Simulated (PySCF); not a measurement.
# C₂H₅F: NMR shifts at several levels of theory, part 2 of 2

PySCF 2.14.0. Atoms count from 0. Earlier steps stand in the parts before.

### 10 NMR shieldings: LC-wPBE/pcSseg-2

What the job is given:

```
{"job": {"kind": "nmr", "xc": "LC-wPBE", "basis": "pcSseg-2", "pop": false}, "charge": 0, "multiplicity": 1}
C     -0.760161    -0.027947    -0.019259
C      0.745424    -0.049286     0.025970
F      1.226834     1.173590     0.427646
H     -1.175747     0.193493     0.974904
H     -1.115288     0.742590    -0.719891
H     -1.150616    -1.002258    -0.348982
H      1.170202    -0.277542    -0.967598
H      1.111542    -0.814283     0.733363
```

Method: GIAO LC-wPBE/pcSseg-2 NMR shielding, non-relativistic, gas phase.

Standard output:

```text
coarse grid: 6360 points
cycle   1  E = -178.9907722623  dE =  1.744e-01  |g| = 5.181e-01  |ddm| = 1.622e+00
cycle   2  E = -178.9931081238  dE = -2.336e-03  |g| = 5.746e-01  |ddm| = 4.337e-01
cycle   3  E = -179.0371397536  dE = -4.403e-02  |g| = 3.732e-02  |ddm| = 2.091e-01
cycle   4  E = -179.0373791795  dE = -2.394e-04  |g| = 1.335e-02  |ddm| = 2.547e-02
cycle   5  E = -179.0374205128  dE = -4.133e-05  |g| = 3.676e-03  |ddm| = 1.261e-02
cycle   6  E = -179.0374233942  dE = -2.881e-06  |g| = 4.342e-04  |ddm| = 2.680e-03
final grid: 60880 points
cycle   7  E = -179.0386381056  dE = -9.284e-05  |g| = 7.881e-03  |ddm| = 2.769e-02
cycle   8  E = -179.0386379363  dE =  1.693e-07  |g| = 8.704e-03  |ddm| = 5.888e-03
cycle   9  E = -179.0386480039  dE = -1.007e-05  |g| = 4.268e-04  |ddm| = 2.860e-03
cycle  10  E = -179.0386480371  dE = -3.329e-08  |g| = 2.139e-04  |ddm| = 4.659e-04
cycle  11  E = -179.0386480475  dE = -1.038e-08  |g| = 2.491e-05  |ddm| = 1.208e-04
cycle  12  E = -179.0386480478  dE = -2.544e-10  |g| = 5.044e-06  |ddm| = 4.091e-05
converged SCF energy = -179.0386480478

GIAO shielding tensors (ppm)
atom      isotropic    diamagn.    paramagn.     s11        s22        s33       span
  0 C      169.725     240.617     -70.892    152.484    170.473    186.219     33.735
  1 C      104.884     235.213    -130.329     63.707     81.563    169.382    105.675
  2 F      420.827     466.061     -45.234    388.489    411.545    462.447     73.958
  3 H       29.883      29.365       0.518     26.488     27.899     35.263      8.775
  4 H       29.883      29.374       0.509     26.496     27.901     35.251      8.756
  5 H       30.390      29.444       0.946     27.004     27.434     36.731      9.727
  6 H       26.927      28.798      -1.871     22.793     27.169     30.818      8.025
  7 H       26.925      28.776      -1.851     22.810     27.159     30.805      7.996
```

Wall time 11 s (1 thread of Arm Neoverse V2, shared host); peak memory 0.6 GiB.

This run: δ C1 83.4, C0 18.6, F2 -217.2, H6 4.39, H3 1.27 ppm (means over like atoms).

### 11 NMR shieldings: PBE0/STO-3G

Settings changed since step 10:

```diff
@@ -1,2 +1,2 @@
-{"job": {"kind": "nmr", "xc": "LC-wPBE", "basis": "pcSseg-2", "pop": false}, "charge": 0, "multiplicity": 1}
+{"job": {"kind": "nmr", "xc": "PBE0", "basis": "STO-3G", "pop": true}, "charge": 0, "multiplicity": 1}
 C     -0.760161    -0.027947    -0.019259
```

Method: GIAO PBE0/STO-3G NMR shielding, non-relativistic, gas phase.

Standard output:

```text
coarse grid: 6360 points
cycle   1  E = -176.4587669395  dE =  1.180e-01  |g| = 3.426e-01  |ddm| = 3.150e+00
cycle   2  E = -176.4732640121  dE = -1.450e-02  |g| = 3.223e-01  |ddm| = 9.754e-01
cycle   3  E = -176.5055681784  dE = -3.230e-02  |g| = 1.945e-02  |ddm| = 4.335e-01
cycle   4  E = -176.5056968591  dE = -1.287e-04  |g| = 5.842e-03  |ddm| = 3.842e-02
cycle   5  E = -176.5057074426  dE = -1.058e-05  |g| = 1.114e-03  |ddm| = 8.646e-03
cycle   6  E = -176.5057078336  dE = -3.911e-07  |g| = 8.598e-05  |ddm| = 1.601e-03
final grid: 60880 points
cycle   7  E = -176.4863879429  dE = -4.409e-06  |g| = 3.484e-03  |ddm| = 1.053e-02
cycle   8  E = -176.4863887667  dE = -8.238e-07  |g| = 3.082e-03  |ddm| = 8.286e-03
cycle   9  E = -176.4863916692  dE = -2.903e-06  |g| = 8.116e-05  |ddm| = 3.914e-03
cycle  10  E = -176.4863916714  dE = -2.142e-09  |g| = 1.799e-05  |ddm| = 1.366e-04
cycle  11  E = -176.4863916715  dE = -9.899e-11  |g| = 4.403e-06  |ddm| = 2.933e-05
converged SCF energy = -176.4863916715

GIAO shielding tensors (ppm)
atom      isotropic    diamagn.    paramagn.     s11        s22        s33       span
  0 C      217.137     245.125     -27.988    211.549    212.375    227.487     15.938
  1 C      176.957     246.993     -70.037    149.528    162.124    219.218     69.690
  2 F      452.049     453.283      -1.234    410.985    471.144    474.018     63.033
  3 H       31.678      30.143       1.535     27.057     28.870     39.106     12.048
  4 H       31.673      30.159       1.514     27.046     28.877     39.095     12.049
  5 H       31.851      30.145       1.706     27.336     28.638     39.577     12.241
  6 H       30.624      30.139       0.485     26.542     28.671     36.659     10.117
  7 H       30.624      30.101       0.522     26.550     28.666     36.655     10.105
```

Wall time 0.82 s (1 thread of Arm Neoverse V2, shared host); peak memory 0.41 GiB.

In short: δ C1 57.7, C0 17.6, F2 -147.6, H6 1.98, H3 0.87 ppm (means over like atoms).

### 12 Nuclear shieldings: PBE0/6-31G

Settings changed since step 11:

```diff
@@ -1,2 +1,2 @@
-{"job": {"kind": "nmr", "xc": "PBE0", "basis": "STO-3G", "pop": true}, "charge": 0, "multiplicity": 1}
+{"job": {"kind": "nmr", "xc": "PBE0", "basis": "6-31G", "pop": true}, "charge": 0, "multiplicity": 1}
 C     -0.760161    -0.027947    -0.019259
```

Method: GIAO PBE0/6-31G NMR shielding, non-relativistic, gas phase.

Standard output:

```text
coarse grid: 6360 points
cycle   1  E = -178.7857797731  dE =  1.369e-01  |g| = 4.804e-01  |ddm| = 2.229e+00
cycle   2  E = -178.7584591494  dE =  2.732e-02  |g| = 6.537e-01  |ddm| = 9.625e-01
cycle   3  E = -178.8298387106  dE = -7.138e-02  |g| = 4.249e-02  |ddm| = 5.395e-01
cycle   4  E = -178.8302335327  dE = -3.948e-04  |g| = 1.578e-02  |ddm| = 4.589e-02
cycle   5  E = -178.8302928814  dE = -5.935e-05  |g| = 9.718e-04  |ddm| = 1.470e-02
cycle   6  E = -178.8302930560  dE = -1.747e-07  |g| = 5.380e-04  |ddm| = 1.283e-03
final grid: 60880 points
cycle   7  E = -178.8185215926  dE = -7.860e-06  |g| = 6.350e-03  |ddm| = 1.129e-02
cycle   8  E = -178.8185165140  dE =  5.079e-06  |g| = 8.302e-03  |ddm| = 1.139e-02
cycle   9  E = -178.8185308657  dE = -1.435e-05  |g| = 6.598e-04  |ddm| = 6.282e-03
cycle  10  E = -178.8185309507  dE = -8.497e-08  |g| = 4.354e-05  |ddm| = 5.843e-04
cycle  11  E = -178.8185309510  dE = -3.260e-10  |g| = 1.761e-05  |ddm| = 4.572e-05
converged SCF energy = -178.8185309510

GIAO shielding tensors (ppm)
atom      isotropic    diamagn.    paramagn.     s11        s22        s33       span
  0 C      181.837     247.778     -65.940    165.269    182.618    197.625     32.355
  1 C      124.908     240.432    -115.524     88.458    105.800    180.464     92.007
  2 F      417.196     470.031     -52.835    384.208    410.271    457.109     72.901
  3 H       30.984      29.102       1.883     27.508     29.022     36.423      8.915
  4 H       30.982      29.091       1.891     27.513     29.020     36.412      8.899
  5 H       31.683      29.214       2.469     28.233     29.174     37.642      9.410
  6 H       28.057      28.129      -0.072     23.817     28.113     32.242      8.425
  7 H       28.056      28.129      -0.074     23.832     28.103     32.231      8.399
```

Run time: 1.5 s. Hardware: 1 thread of Arm Neoverse V2, shared host; peak memory 0.41 GiB.

In short: δ C1 74.6, C0 17.7, F2 -239.8, H6 4.56, H3 1.40 ppm (means over like atoms).

### 13 Side by side: NMR shifts

Shifts (ppm), means over like atoms, with basis size and wall time:

| run | C1 | C0 | H6 | H3 | F2 | functions | time |
| --- | --- | --- | --- | --- | --- | --- | --- |
| PBE0/pcSseg-2 | 82.9 | 18.5 | 4.41 | 1.24 | -233.8 | 178 | 6.3 s |
| mPW1PW91/pcSseg-2 | 82.9 | 18.6 | 4.39 | 1.24 | -232.9 | 178 | 6.5 s |
| WP04/pcSseg-2 | 85.5 | 19.4 | 4.28 | 1.27 | -227.4 | 178 | 6.5 s |
| B97-2/pcSseg-2 | 82.5 | 18.7 | 4.40 | 1.25 | -231.0 | 178 | 6.5 s |
| BHandHLYP/pcSseg-2 | 80.8 | 18.8 | 4.31 | 1.30 | -216.9 | 178 | 6.5 s |
| CAM-B3LYP/pcSseg-2 | 84.1 | 18.9 | 4.46 | 1.31 | -225.9 | 178 | 8.5 s |
| wB97X-D/pcSseg-2 | 82.7 | 18.6 | 4.36 | 1.25 | -227.3 | 178 | 8.2 s |
| LC-wPBE/pcSseg-2 | 83.4 | 18.6 | 4.39 | 1.27 | -217.2 | 178 | 11 s |
| PBE0/STO-3G | 57.7 | 17.6 | 1.98 | 0.87 | -147.6 | 20 | 0.82 s |
| PBE0/6-31G | 74.6 | 17.7 | 4.56 | 1.40 | -239.8 | 37 | 1.5 s |

### 14 Outcome

This closing draws on all 2 parts.

| quantity | value |
| --- | --- |
| point group | Cs |
| rotational constants (main isotopes) | 36.54, 9.45, 8.30 GHz |
| ¹³C shifts against TMS (PBE0/pcSseg-2) | 82.9, 18.5 ppm |
| ¹H shifts against TMS (PBE0/pcSseg-2, means over atoms taken as alike) | 4.41, 1.24 ppm |
| ¹⁹F shifts against CFCl3 (PBE0/pcSseg-2) | -233.8 ppm |
| range of the shift of F2 | -239.8 to -147.6 ppm |
| property runs in this session | 10, of which 0 failed and 1 gave unsound results |

**Reading.** Single values in the summary come from the first run of each kind that ended normally (PBE0/pcSseg-2), which need not be the best level. Relaxing lowered the energy by 0.050 eV in 3 steps; the close pair that moved most is C0–H5, from 1.070 to 1.100 Å. The most deshielded carbon is C1 (sp3 CH2 bonded to F), at 82.9 ppm: pulled downfield by the heteroatom. The most deshielded hydrogen is H6, H7 (mean) (hydrogen on an sp3 CH2 bonded to F), at 4.41 ppm: its carbon carries F, an electronegative neighbour. At PBE0/pcSseg-2: The largest span, 102 ppm, is at C1, where the paramagnetic term is -135 ppm. In ppm, F2 moves most: its shift spreads over 92.2 ppm, from -239.8 (PBE0/6-31G) to -147.6 (PBE0/STO-3G). A minimal basis is unusable for shieldings, so that end is no result.
